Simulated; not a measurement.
Spectroscopic constants of F$_{2}$, closed-shell singlet (the spin of the measured ground state).

The constants come from a fifth-degree fit in 1/R (seven points, main isotopes). In def2 and cc sets the state is the lowest found near the PBE0 minimum, followed along R. The singlet is held restricted.

Cores are frozen in the correlated methods. CBS(a, b) extrapolates the correlation energy as X⁻³ and adds the Hartree–Fock energy of set b.

Codes used: the program.

Doubts at one or more of the structures used: a restricted determinant that unrestricted orbitals would lower (CCSD(T)/aug-cc-pVTZ, CCSD(T)/def2-TZVPP, CCSD(T)/aug-cc-pVQZ, CCSD(T)/def2-QZVPP, CCSD(T)/aug-cc-pV5Z, CCSD(T)/CBS(def2-TZVPP, def2-QZVPP), CCSD(T)/CBS(aug-cc-pVQZ, aug-cc-pV5Z)).

Quantity: r_e, from seven points a level.

Costs are ratios of core time to PBE/def2-TZVPP (roughly 5 s), for whole runs (searches for the state included, and forces where a run took them) on one shared machine, so rough; each error counts from the measured 1.4119 Å [Huber and Herzberg (1979), NIST Chemistry WebBook].

A star marks coupled-cluster runs past 200 virtual orbitals, where the program's memory plan changes under this machine's limit, so their costs aren't comparable with smaller runs.

```csv
level,basis functions,cost
SVWN5/def2-TZVPP,62,×0.8
PBE0/def2-TZVPP,62,×0.9
PBE/def2-TZVPP,62,×1
CAM-B3LYP/def2-TZVPP,62,×1
r2SCAN/def2-TZVPP,62,×2
CCSD(T)/def2-TZVPP,62,×3
CCSD(T)/aug-cc-pVTZ,92,×5
CCSD(T)/def2-QZVPP,114,×10
"CCSD(T)/CBS(def2-TZVPP, def2-QZVPP)",-,×10
CCSD(T)/aug-cc-pVQZ,160,×30
CCSD(T)/aug-cc-pV5Z,254,×100*
"CCSD(T)/CBS(aug-cc-pVQZ, aug-cc-pV5Z)",-,×100*
```

Q: Which is the cheapest listed level whose error stays within 0.005 Å?

A: PBE/def2-TZVPP (0.001 Å, cost ×1).

Q: What does the step from CCSD(T)/aug-cc-pVTZ to CCSD(T)/aug-cc-pVQZ cost and buy?

A: 92 to 160 functions, cost ×5 (rough); the error goes from 0.006 to 0.001 Å.

Each error (Å): SVWN5/def2-TZVPP -0.028; PBE0/def2-TZVPP -0.036; PBE/def2-TZVPP 0.001; CAM-B3LYP/def2-TZVPP -0.031; r2SCAN/def2-TZVPP -0.013; CCSD(T)/def2-TZVPP 0.005; CCSD(T)/aug-cc-pVTZ 0.006; CCSD(T)/def2-QZVPP 0.001; CCSD(T)/CBS(def2-TZVPP, def2-QZVPP) -0.002; CCSD(T)/aug-cc-pVQZ 0.001; CCSD(T)/aug-cc-pV5Z -0.001; CCSD(T)/CBS(aug-cc-pVQZ, aug-cc-pV5Z) -0.002.
